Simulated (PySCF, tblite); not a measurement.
# C4H3N: changes of charge, part 2 of 3

tblite 0.8.0 and PySCF 2.14.0. Atoms count from 0. The steps go on from the part before.

## 13. Single point (C₄H₃N+ (doublet), [CH2][C+]=CC#N): wB97X-D3(BJ)/ma-def2-TZVP

Geometry: PBE0-D3(BJ)/def2-SVP.

The job: settings as JSON, then the geometry in Å.

```
{"job": {"kind": "sp", "xc": "wB97X", "basis": "ma-def2-TZVP", "d3": "d3bj", "grid": 2}, "charge": 1, "multiplicity": 2}
C     -1.689513     0.188644    -0.056742
C     -0.441904    -0.151625    -0.100102
C      0.862298    -0.524488    -0.151236
C      1.884133     0.336970     0.259466
N      2.747830     1.057001     0.584869
H     -2.062584     1.067982    -0.611391
H     -2.416448    -0.391186     0.539441
H      1.131803    -1.518760    -0.549752
```

Log:

```text
final grid: 71944 points
cycle   1  E = -208.6633480834  dE = -2.337e-02  |g| = 1.481e-01  |ddm| = 3.915e-01
cycle   2  E = -208.6644132301  dE = -1.065e-03  |g| = 1.484e-01  |ddm| = 2.145e-01
cycle   3  E = -208.6749184894  dE = -1.051e-02  |g| = 3.465e-02  |ddm| = 1.049e-01
cycle   4  E = -208.6755044871  dE = -5.860e-04  |g| = 1.268e-02  |ddm| = 2.674e-02
cycle   5  E = -208.6756883872  dE = -1.839e-04  |g| = 6.650e-03  |ddm| = 1.495e-02
cycle   6  E = -208.6758116060  dE = -1.232e-04  |g| = 2.298e-03  |ddm| = 1.843e-02
cycle   7  E = -208.6758319413  dE = -2.034e-05  |g| = 1.340e-03  |ddm| = 7.398e-03
cycle   8  E = -208.6758373114  dE = -5.370e-06  |g| = 6.733e-04  |ddm| = 3.261e-03
cycle   9  E = -208.6758398810  dE = -2.570e-06  |g| = 3.057e-04  |ddm| = 2.669e-03
cycle  10  E = -208.6758402606  dE = -3.795e-07  |g| = 1.393e-04  |ddm| = 1.118e-03
cycle  11  E = -208.6758403518  dE = -9.119e-08  |g| = 8.615e-05  |ddm| = 4.822e-04
cycle  12  E = -208.6758403903  dE = -3.854e-08  |g| = 5.406e-05  |ddm| = 2.946e-04
cycle  13  E = -208.6758404078  dE = -1.744e-08  |g| = 3.894e-05  |ddm| = 1.755e-04
cycle  14  E = -208.6758404211  dE = -1.336e-08  |g| = 2.111e-05  |ddm| = 2.163e-04
cycle  15  E = -208.6758404246  dE = -3.439e-09  |g| = 1.480e-05  |ddm| = 1.032e-04
converged SCF energy = -208.6758404246
```

It took 19 s on 1 thread of Arm Neoverse V2, shared host; peak memory 0.71 GiB.

## 14. Single point (C4H3N): wB97X-D3(BJ)/ma-def2-TZVP in dimethylsulfoxide

Geometry: PBE0-D3(BJ)/def2-SVP.

The job: settings as JSON, then the geometry in Å.

```
{"job": {"kind": "sp", "xc": "wB97X", "basis": "ma-def2-TZVP", "d3": "d3bj", "grid": 2, "solvent": "dimethylsulfoxide"}, "charge": 0, "multiplicity": 1}
C     -1.690751     0.164125    -0.001606
C     -0.434876    -0.160782    -0.109248
C      0.835372    -0.494383    -0.221488
C      1.894684     0.338339     0.251484
N      2.769520     0.999875     0.627876
H     -2.194765     0.735520    -0.788508
H     -2.272894    -0.118410     0.882176
H      1.118292    -1.443255    -0.693625
```

Log:

```text
final grid: 71944 points
cycle   1  E = -209.0630356911  dE = -1.431e-03  |g| = 5.026e-02  |ddm| = 2.080e-01
cycle   2  E = -209.0628946383  dE =  1.411e-04  |g| = 6.148e-02  |ddm| = 9.846e-02
cycle   3  E = -209.0636605126  dE = -7.659e-04  |g| = 6.958e-03  |ddm| = 3.272e-02
cycle   4  E = -209.0636903317  dE = -2.982e-05  |g| = 2.973e-03  |ddm| = 2.941e-02
cycle   5  E = -209.0636941025  dE = -3.771e-06  |g| = 5.647e-04  |ddm| = 8.176e-03
cycle   6  E = -209.0636944429  dE = -3.404e-07  |g| = 2.754e-04  |ddm| = 2.138e-03
cycle   7  E = -209.0636945090  dE = -6.610e-08  |g| = 7.902e-05  |ddm| = 1.074e-03
cycle   8  E = -209.0636945134  dE = -4.422e-09  |g| = 2.981e-05  |ddm| = 3.306e-04
converged SCF energy = -209.0636945134
```

It took 7.3 s on 1 thread of Arm Neoverse V2, shared host; peak memory 0.7 GiB.

## 15. Single point (C₄H₃N+ (doublet), [CH2][C+]=CC#N): wB97X-D3(BJ)/ma-def2-TZVP in dimethylsulfoxide

Geometry: PBE0-D3(BJ)/def2-SVP.

The job: settings as JSON, then the geometry in Å.

```
{"job": {"kind": "sp", "xc": "wB97X", "basis": "ma-def2-TZVP", "d3": "d3bj", "grid": 2, "solvent": "dimethylsulfoxide"}, "charge": 1, "multiplicity": 2}
C     -1.689513     0.188644    -0.056742
C     -0.441904    -0.151625    -0.100102
C      0.862298    -0.524488    -0.151236
C      1.884133     0.336970     0.259466
N      2.747830     1.057001     0.584869
H     -2.062584     1.067982    -0.611391
H     -2.416448    -0.391186     0.539441
H      1.131803    -1.518760    -0.549752
```

Log:

```text
final grid: 71944 points
cycle   1  E = -208.7789577667  dE = -2.491e-03  |g| = 5.867e-02  |ddm| = 2.572e-01
cycle   2  E = -208.7785030737  dE =  4.547e-04  |g| = 7.292e-02  |ddm| = 1.098e-01
cycle   3  E = -208.7808169136  dE = -2.314e-03  |g| = 9.397e-03  |ddm| = 3.955e-02
cycle   4  E = -208.7810501464  dE = -2.332e-04  |g| = 5.568e-03  |ddm| = 3.158e-02
cycle   5  E = -208.7811545521  dE = -1.044e-04  |g| = 3.134e-03  |ddm| = 1.541e-02
cycle   6  E = -208.7812374264  dE = -8.287e-05  |g| = 2.024e-03  |ddm| = 1.435e-02
cycle   7  E = -208.7812647866  dE = -2.736e-05  |g| = 1.415e-03  |ddm| = 7.747e-03
cycle   8  E = -208.7812821736  dE = -1.739e-05  |g| = 7.984e-04  |ddm| = 7.497e-03
cycle   9  E = -208.7812893658  dE = -7.192e-06  |g| = 4.894e-04  |ddm| = 5.247e-03
cycle  10  E = -208.7812909301  dE = -1.564e-06  |g| = 2.329e-04  |ddm| = 2.319e-03
cycle  11  E = -208.7812914270  dE = -4.968e-07  |g| = 1.091e-04  |ddm| = 1.547e-03
cycle  12  E = -208.7812914962  dE = -6.921e-08  |g| = 5.286e-05  |ddm| = 5.630e-04
cycle  13  E = -208.7812915023  dE = -6.084e-09  |g| = 3.820e-05  |ddm| = 1.289e-04
converged SCF energy = -208.7812915023
```

Wall time 17 s (1 thread of Arm Neoverse V2, shared host); peak memory 0.7 GiB.

## 16. Changes of charge: wB97X-D3(BJ)/ma-def2-TZVP

This step combines the energies above: geometries from PBE0-D3(BJ)/def2-SVP, zero-point and thermal terms from PBE0-D3(BJ)/def2-SVP.

The job: settings as JSON, then the geometry in Å.

```
{"job": {"kind": "rx", "dirs": [1], "geom": {"xc": "PBE0", "basis": "def2-SVP", "d3": "d3bj", "grid": 1}, "hess": 1, "level": {"xc": "wB97X", "basis": "ma-def2-TZVP", "d3": "d3bj", "solvents": ["dimethylsulfoxide"]}}, "charge": 0, "multiplicity": 1}
C     -1.690751     0.164125    -0.001606
C     -0.434876    -0.160782    -0.109248
C      0.835372    -0.494383    -0.221488
C      1.894684     0.338339     0.251484
N      2.769520     0.999875     0.627876
H     -2.194765     0.735520    -0.788508
H     -2.272894    -0.118410     0.882176
H      1.118292    -1.443255    -0.693625
```

Output (the driver's rows laid out field by field):

```text
ionisation and electron attachment, wB97X-D3(BJ)/ma-def2-TZVP // PBE0-D3(BJ)/def2-SVP

row 1
  change                  oxidation
  charge                  1
  multiplicity            2
  vertical_ev             10.4422
  vertical_s2             0.776
  formula                 C4H3N
  smiles                  [CH2][C+]=CC#N
  kept                    yes
  pieces                  1
  point_group             C1
  adiabatic_electronic_ev 10.2614
  adiabatic_ev            10.1775
  free_energy_ev          10.1515
  s2                      0.786
  bonds_moved             1 2 1.318 1.357; 2 3 1.428 1.398; 3 4 1.16 1.171; 0 5 1.095 1.105
  spin_on                 2 C 0.366; 4 N 0.351; 1 C 0.248; 3 C -0.131
  charge_moved            4 N 0.236; 2 C 0.19; 1 C 0.167; 0 C 0.136
  vertical_back_ev        9.8262
  relaxation_parent_ev    0.4352
  relaxation_ion_ev       0.1808
  reorganisation_ev       0.616
  solution                solvent dimethylsulfoxide, absolute_potential_v 7.5747, solvation_parent_kj -28.24, solvation_ion_kj -276.86
```

Run time: 5.3 min. Hardware: 1 thread of Arm Neoverse V2, shared host; peak memory 0.7 GiB.

Energy taken up on oxidation, or given off on reduction (eV; adiabatic with zero-point energy):

```csv
change,product,vertical,adiabatic,free energy,reorganisation,⟨S²⟩
oxidation (multiplicity 2),[CH2][C+]=CC#N,10.44,10.18,10.15,0.62,0.79
```

On oxidation to multiplicity 2 charge changes most on N4 (+0.24 e), C2 (+0.19 e), C1 (+0.17 e); the spin sits on C2 (0.37), N4 (0.35), C1 (0.25); the bond C1–C2 goes from 1.318 to 1.357 Å; the absolute potential is 7.57 V in dimethylsulfoxide.

## 17. Single point (C4H3N): BLYP-D3(BJ)/def2-SV(P)

Geometry: PBE0-D3(BJ)/def2-SVP.

The job: settings as JSON, then the geometry in Å.

```
{"job": {"kind": "sp", "xc": "BLYP", "basis": "def2-SV(P)", "d3": "d3bj", "grid": 2}, "charge": 0, "multiplicity": 1}
C     -1.690751     0.164125    -0.001606
C     -0.434876    -0.160782    -0.109248
C      0.835372    -0.494383    -0.221488
C      1.894684     0.338339     0.251484
N      2.769520     0.999875     0.627876
H     -2.194765     0.735520    -0.788508
H     -2.272894    -0.118410     0.882176
H      1.118292    -1.443255    -0.693625
```

Log:

```text
coarse grid: 7272 points
cycle   1  E = -208.5660546287  dE =  5.482e-01  |g| = 4.908e-01  |ddm| = 3.621e+00
cycle   2  E = -208.2147978042  dE =  3.513e-01  |g| = 1.275e+00  |ddm| = 1.544e+00
cycle   3  E = -208.6056265060  dE = -3.908e-01  |g| = 2.990e-01  |ddm| = 1.192e+00
cycle   4  E = -208.6291940798  dE = -2.357e-02  |g| = 2.544e-02  |ddm| = 3.028e-01
cycle   5  E = -208.6291838050  dE =  1.027e-05  |g| = 2.563e-02  |ddm| = 6.670e-02
cycle   6  E = -208.6293704490  dE = -1.866e-04  |g| = 8.719e-03  |ddm| = 3.641e-02
cycle   7  E = -208.6293896215  dE = -1.917e-05  |g| = 1.575e-03  |ddm| = 8.625e-03
cycle   8  E = -208.6293902196  dE = -5.981e-07  |g| = 4.531e-04  |ddm| = 2.529e-03
final grid: 71944 points
cycle   9  E = -208.6771037864  dE = -1.553e-05  |g| = 4.672e-03  |ddm| = 3.507e-02
cycle  10  E = -208.6770976830  dE =  6.103e-06  |g| = 6.989e-03  |ddm| = 1.264e-02
cycle  11  E = -208.6771072694  dE = -9.586e-06  |g| = 3.575e-03  |ddm| = 7.580e-03
cycle  12  E = -208.6771102317  dE = -2.962e-06  |g| = 4.272e-04  |ddm| = 2.732e-03
cycle  13  E = -208.6771102743  dE = -4.263e-08  |g| = 1.366e-04  |ddm| = 4.868e-04
cycle  14  E = -208.6771102791  dE = -4.796e-09  |g| = 5.381e-05  |ddm| = 1.986e-04
converged SCF energy = -208.6771102791
```

Run time: 2.8 s. Hardware: 1 thread of Arm Neoverse V2, shared host.

## 18. Single point (C₄H₃N+ (doublet)): BLYP-D3(BJ)/def2-SV(P)

Geometry: PBE0-D3(BJ)/def2-SVP, that of another charge or spin state.

The job, as its differences from that of step 17:

```diff
@@ -1,2 +1,2 @@
-{"job": {"kind": "sp", "xc": "BLYP", "basis": "def2-SV(P)", "d3": "d3bj", "grid": 2}, "charge": 0, "multiplicity": 1}
+{"job": {"kind": "sp", "xc": "BLYP", "basis": "def2-SV(P)", "d3": "d3bj", "grid": 2}, "charge": 1, "multiplicity": 2}
 C     -1.690751     0.164125    -0.001606
```

Log:

```text
final grid: 71944 points
cycle   1  E = -208.3109834694  dE =  6.075e-10  |g| = 4.453e-05  |ddm| = 7.511e-05
converged SCF energy = -208.3109834694
```

Run time: 12 s. Hardware: 1 thread of Arm Neoverse V2, shared host.

## 19. Single point (C4H3N): BLYP-D3(BJ)/def2-SV(P)

Geometry: PBE0-D3(BJ)/def2-SVP, that of another charge or spin state.

The job: settings as JSON, then the geometry in Å.

```
{"job": {"kind": "sp", "xc": "BLYP", "basis": "def2-SV(P)", "d3": "d3bj", "grid": 2}, "charge": 0, "multiplicity": 1}
C     -1.689513     0.188644    -0.056742
C     -0.441904    -0.151625    -0.100102
C      0.862298    -0.524488    -0.151236
C      1.884133     0.336970     0.259466
N      2.747830     1.057001     0.584869
H     -2.062584     1.067982    -0.611391
H     -2.416448    -0.391186     0.539441
H      1.131803    -1.518760    -0.549752
```

Log:

```text
coarse grid: 7272 points
cycle   1  E = -208.5533305219  dE =  5.316e-01  |g| = 4.902e-01  |ddm| = 3.570e+00
cycle   2  E = -208.1287872349  dE =  4.245e-01  |g| = 1.345e+00  |ddm| = 1.701e+00
cycle   3  E = -208.5919860606  dE = -4.632e-01  |g| = 3.074e-01  |ddm| = 1.367e+00
cycle   4  E = -208.6177584060  dE = -2.577e-02  |g| = 2.892e-02  |ddm| = 3.304e-01
cycle   5  E = -208.6175160393  dE =  2.424e-04  |g| = 3.795e-02  |ddm| = 8.124e-02
cycle   6  E = -208.6179936473  dE = -4.776e-04  |g| = 8.652e-03  |ddm| = 5.078e-02
cycle   7  E = -208.6180117030  dE = -1.806e-05  |g| = 2.405e-03  |ddm| = 9.007e-03
cycle   8  E = -208.6180127376  dE = -1.035e-06  |g| = 1.594e-03  |ddm| = 3.891e-03
final grid: 71944 points
cycle   9  E = -208.6649788335  dE = -9.781e-06  |g| = 6.394e-03  |ddm| = 2.665e-02
cycle  10  E = -208.6649324170  dE =  4.642e-05  |g| = 1.549e-02  |ddm| = 1.943e-02
cycle  11  E = -208.6649856645  dE = -5.325e-05  |g| = 4.094e-03  |ddm| = 1.335e-02
cycle  12  E = -208.6649894761  dE = -3.812e-06  |g| = 1.326e-03  |ddm| = 4.001e-03
cycle  13  E = -208.6649899398  dE = -4.637e-07  |g| = 1.460e-04  |ddm| = 1.259e-03
cycle  14  E = -208.6649899431  dE = -3.320e-09  |g| = 9.048e-05  |ddm| = 2.212e-04
converged SCF energy = -208.6649899431
```

Wall time 2.8 s (1 thread of Arm Neoverse V2, shared host).

## 20. Single point (C4H3N+ (doublet), [CH2][C+]=CC#N): BLYP-D3(BJ)/def2-SV(P)

Geometry: PBE0-D3(BJ)/def2-SVP.

The job, as its differences from that of step 19:

```diff
@@ -1,2 +1,2 @@
-{"job": {"kind": "sp", "xc": "BLYP", "basis": "def2-SV(P)", "d3": "d3bj", "grid": 2}, "charge": 0, "multiplicity": 1}
+{"job": {"kind": "sp", "xc": "BLYP", "basis": "def2-SV(P)", "d3": "d3bj", "grid": 2}, "charge": 1, "multiplicity": 2}
 C     -1.689513     0.188644    -0.056742
```

Log:

```text
final grid: 71944 points
cycle   1  E = -208.2480029007  dE =  4.550e-02  |g| = 3.462e-01  |ddm| = 6.314e-01
cycle   2  E = -207.8295090862  dE =  4.185e-01  |g| = 8.860e-01  |ddm| = 1.176e+00
cycle   3  E = -208.2935695622  dE = -4.641e-01  |g| = 2.403e-01  |ddm| = 9.465e-01
cycle   4  E = -208.3155312660  dE = -2.196e-02  |g| = 1.054e-01  |ddm| = 2.333e-01
cycle   5  E = -208.3196723157  dE = -4.141e-03  |g| = 4.436e-02  |ddm| = 1.111e-01
cycle   6  E = -208.3203044613  dE = -6.321e-04  |g| = 2.931e-02  |ddm| = 8.143e-02
cycle   7  E = -208.3209861538  dE = -6.817e-04  |g| = 4.497e-03  |ddm| = 4.094e-02
cycle   8  E = -208.3209966983  dE = -1.054e-05  |g| = 1.485e-03  |ddm| = 5.248e-03
cycle   9  E = -208.3209981204  dE = -1.422e-06  |g| = 6.007e-04  |ddm| = 2.774e-03
cycle  10  E = -208.3209984723  dE = -3.519e-07  |g| = 9.748e-05  |ddm| = 1.044e-03
cycle  11  E = -208.3209984846  dE = -1.235e-08  |g| = 6.455e-05  |ddm| = 2.639e-04
cycle  12  E = -208.3209984867  dE = -2.052e-09  |g| = 5.978e-05  |ddm| = 1.201e-04
converged SCF energy = -208.3209984867
```

Wall time 4.5 s (1 thread of Arm Neoverse V2, shared host).

## 21. Single point (C₄H₃N): BLYP-D3(BJ)/def2-SV(P) in tetrahydrofuran

Geometry: PBE0-D3(BJ)/def2-SVP.

The job: settings as JSON, then the geometry in Å.

```
{"job": {"kind": "sp", "xc": "BLYP", "basis": "def2-SV(P)", "d3": "d3bj", "grid": 2, "solvent": "tetrahydrofuran"}, "charge": 0, "multiplicity": 1}
C     -1.690751     0.164125    -0.001606
C     -0.434876    -0.160782    -0.109248
C      0.835372    -0.494383    -0.221488
C      1.894684     0.338339     0.251484
N      2.769520     0.999875     0.627876
H     -2.194765     0.735520    -0.788508
H     -2.272894    -0.118410     0.882176
H      1.118292    -1.443255    -0.693625
```

Log:

```text
final grid: 71944 points
cycle   1  E = -208.6815279172  dE =  1.442e-03  |g| = 1.026e-01  |ddm| = 2.031e-01
cycle   2  E = -208.6574812384  dE =  2.405e-02  |g| = 3.373e-01  |ddm| = 3.218e-01
cycle   3  E = -208.6840020341  dE = -2.652e-02  |g| = 1.934e-02  |ddm| = 2.361e-01
cycle   4  E = -208.6841140630  dE = -1.120e-04  |g| = 5.494e-03  |ddm| = 2.440e-02
cycle   5  E = -208.6841217361  dE = -7.673e-06  |g| = 1.244e-03  |ddm| = 6.498e-03
cycle   6  E = -208.6841220914  dE = -3.553e-07  |g| = 3.929e-04  |ddm| = 1.350e-03
cycle   7  E = -208.6841221205  dE = -2.912e-08  |g| = 2.333e-04  |ddm| = 6.461e-04
cycle   8  E = -208.6841221353  dE = -1.475e-08  |g| = 4.371e-05  |ddm| = 2.366e-04
cycle   9  E = -208.6841221358  dE = -5.164e-10  |g| = 6.595e-06  |ddm| = 4.719e-05
converged SCF energy = -208.6841221358
```

Run time: 1.9 s. Hardware: 1 thread of Arm Neoverse V2, shared host; peak memory 0.45 GiB.

## 22. Single point (C4H3N+ (doublet), [CH2][C+]=CC#N): BLYP-D3(BJ)/def2-SV(P) in tetrahydrofuran

Geometry: PBE0-D3(BJ)/def2-SVP.

The job: settings as JSON, then the geometry in Å.

```
{"job": {"kind": "sp", "xc": "BLYP", "basis": "def2-SV(P)", "d3": "d3bj", "grid": 2, "solvent": "tetrahydrofuran"}, "charge": 1, "multiplicity": 2}
C     -1.689513     0.188644    -0.056742
C     -0.441904    -0.151625    -0.100102
C      0.862298    -0.524488    -0.151236
C      1.884133     0.336970     0.259466
N      2.747830     1.057001     0.584869
H     -2.062584     1.067982    -0.611391
H     -2.416448    -0.391186     0.539441
H      1.131803    -1.518760    -0.549752
```

Log:

```text
final grid: 71944 points
cycle   1  E = -208.3980130274  dE =  9.973e-03  |g| = 1.501e-01  |ddm| = 2.271e-01
cycle   2  E = -208.2425740668  dE =  1.554e-01  |g| = 5.403e-01  |ddm| = 5.995e-01
cycle   3  E = -208.4101897305  dE = -1.676e-01  |g| = 2.186e-02  |ddm| = 4.737e-01
cycle   4  E = -208.4100399738  dE =  1.498e-04  |g| = 2.630e-02  |ddm| = 4.625e-02
cycle   5  E = -208.4104695543  dE = -4.296e-04  |g| = 3.036e-03  |ddm| = 2.865e-02
cycle   6  E = -208.4104743843  dE = -4.830e-06  |g| = 1.229e-03  |ddm| = 4.177e-03
cycle   7  E = -208.4104753370  dE = -9.527e-07  |g| = 4.137e-04  |ddm| = 1.860e-03
cycle   8  E = -208.4104754383  dE = -1.013e-07  |g| = 3.330e-04  |ddm| = 8.192e-04
cycle   9  E = -208.4104755001  dE = -6.183e-08  |g| = 9.878e-05  |ddm| = 3.936e-04
cycle  10  E = -208.4104755086  dE = -8.510e-09  |g| = 3.110e-05  |ddm| = 1.779e-04
converged SCF energy = -208.4104755086
```

Run time: 3.2 s. Hardware: 1 thread of Arm Neoverse V2, shared host; peak memory 0.45 GiB.

## 23. Changes of charge: BLYP-D3(BJ)/def2-SV(P)

This step combines the energies above: geometries from PBE0-D3(BJ)/def2-SVP, zero-point and thermal terms from PBE0-D3(BJ)/def2-SVP.

The job: settings as JSON, then the geometry in Å.

```
{"job": {"kind": "rx", "dirs": [1], "geom": {"xc": "PBE0", "basis": "def2-SVP", "d3": "d3bj", "grid": 1}, "hess": 1, "level": {"xc": "BLYP", "basis": "def2-SV(P)", "d3": "d3bj", "solvents": ["tetrahydrofuran"]}}, "charge": 0, "multiplicity": 1}
C     -1.690751     0.164125    -0.001606
C     -0.434876    -0.160782    -0.109248
C      0.835372    -0.494383    -0.221488
C      1.894684     0.338339     0.251484
N      2.769520     0.999875     0.627876
H     -2.194765     0.735520    -0.788508
H     -2.272894    -0.118410     0.882176
H      1.118292    -1.443255    -0.693625
```

Output (the driver's rows laid out field by field):

```text
ionisation and electron attachment, BLYP-D3(BJ)/def2-SV(P) // PBE0-D3(BJ)/def2-SVP

row 1
  change                  oxidation
  charge                  1
  multiplicity            2
  vertical_ev             9.9628
  vertical_s2             0.754
  formula                 C4H3N
  smiles                  [CH2][C+]=CC#N
  kept                    yes
  pieces                  1
  point_group             C1
  adiabatic_electronic_ev 9.6903
  adiabatic_ev            9.6064
  free_energy_ev          9.5804
  s2                      0.755
  bonds_moved             1 2 1.318 1.357; 2 3 1.428 1.398; 3 4 1.16 1.171; 0 5 1.095 1.105
  spin_on                 1 C 0.296; 4 N 0.279; 2 C 0.267; 0 C 0.128
  charge_moved            4 N 0.222; 1 C 0.167; 2 C 0.156; 0 C 0.135
  vertical_back_ev        9.3605
  relaxation_parent_ev    0.3298
  relaxation_ion_ev       0.2725
  reorganisation_ev       0.6023
  solution                solvent tetrahydrofuran, absolute_potential_v 7.3364, solvation_parent_kj -18.41, solvation_ion_kj -234.92
```

Run time: 27 s. Hardware: 1 thread of Arm Neoverse V2, shared host; peak memory 0.45 GiB.

Energy taken up on oxidation, or given off on reduction (eV; adiabatic with zero-point energy):

```csv
change,product,vertical,adiabatic,free energy,reorganisation,⟨S²⟩
oxidation (multiplicity 2),[CH2][C+]=CC#N,9.96,9.61,9.58,0.60,0.76
```

On oxidation to multiplicity 2 charge changes most on N4 (+0.22 e), C1 (+0.17 e), C2 (+0.16 e); the spin sits on C1 (0.30), N4 (0.28), C2 (0.27); the bond C1–C2 goes from 1.318 to 1.357 Å; the absolute potential is 7.34 V in tetrahydrofuran.

## 24. Single point (C₄H₃N): TPSS-D3(BJ)/6-31G

Geometry: PBE0-D3(BJ)/def2-SVP.

The job: settings as JSON, then the geometry in Å.

```
{"job": {"kind": "sp", "xc": "TPSS", "basis": "6-31G", "d3": "d3bj", "grid": 3}, "charge": 0, "multiplicity": 1}
C     -1.690751     0.164125    -0.001606
C     -0.434876    -0.160782    -0.109248
C      0.835372    -0.494383    -0.221488
C      1.894684     0.338339     0.251484
N      2.769520     0.999875     0.627876
H     -2.194765     0.735520    -0.788508
H     -2.272894    -0.118410     0.882176
H      1.118292    -1.443255    -0.693625
```

Log:

```text
coarse grid: 33256 points
cycle   1  E = -208.8378979679  dE =  6.128e-01  |g| = 4.453e-01  |ddm| = 3.241e+00
cycle   2  E = -208.5342028516  dE =  3.037e-01  |g| = 1.187e+00  |ddm| = 1.627e+00
cycle   3  E = -208.8772640979  dE = -3.431e-01  |g| = 2.121e-01  |ddm| = 1.251e+00
cycle   4  E = -208.8893628707  dE = -1.210e-02  |g| = 2.008e-02  |ddm| = 2.405e-01
cycle   5  E = -208.8894215778  dE = -5.871e-05  |g| = 1.406e-02  |ddm| = 4.108e-02
cycle   6  E = -208.8894718081  dE = -5.023e-05  |g| = 6.005e-03  |ddm| = 2.004e-02
cycle   7  E = -208.8894821942  dE = -1.039e-05  |g| = 7.329e-04  |ddm| = 6.674e-03
cycle   8  E = -208.8894822883  dE = -9.411e-08  |g| = 3.634e-04  |ddm| = 1.199e-03
final grid: 99800 points
cycle   9  E = -208.8896155885  dE =  2.161e-07  |g| = 9.534e-04  |ddm| = 1.932e-03
cycle  10  E = -208.8896140630  dE =  1.526e-06  |g| = 2.457e-03  |ddm| = 3.857e-03
cycle  11  E = -208.8896158365  dE = -1.773e-06  |g| = 3.725e-04  |ddm| = 2.754e-03
cycle  12  E = -208.8896158696  dE = -3.318e-08  |g| = 5.498e-05  |ddm| = 3.301e-04
cycle  13  E = -208.8896158704  dE = -7.585e-10  |g| = 9.534e-06  |ddm| = 7.084e-05
converged SCF energy = -208.8896158704
```

Wall time 3.8 s (1 thread of Arm Neoverse V2, shared host); peak memory 0.45 GiB.

## 25. Single point (C4H3N+ (doublet)): TPSS-D3(BJ)/6-31G

Geometry: PBE0-D3(BJ)/def2-SVP, that of another charge or spin state.

The job, as its differences from that of step 24:

```diff
@@ -1,2 +1,2 @@
-{"job": {"kind": "sp", "xc": "TPSS", "basis": "6-31G", "d3": "d3bj", "grid": 3}, "charge": 0, "multiplicity": 1}
+{"job": {"kind": "sp", "xc": "TPSS", "basis": "6-31G", "d3": "d3bj", "grid": 3}, "charge": 1, "multiplicity": 2}
 C     -1.690751     0.164125    -0.001606
```

Log:

```text
final grid: 99800 points
cycle   1  E = -208.5213754613  dE =  2.825e-09  |g| = 7.862e-05  |ddm| = 1.058e-04
converged SCF energy = -208.5213754613
```

Run time: 17 s. Hardware: 1 thread of Arm Neoverse V2, shared host; peak memory 0.45 GiB.

[end of part 2 of 3]
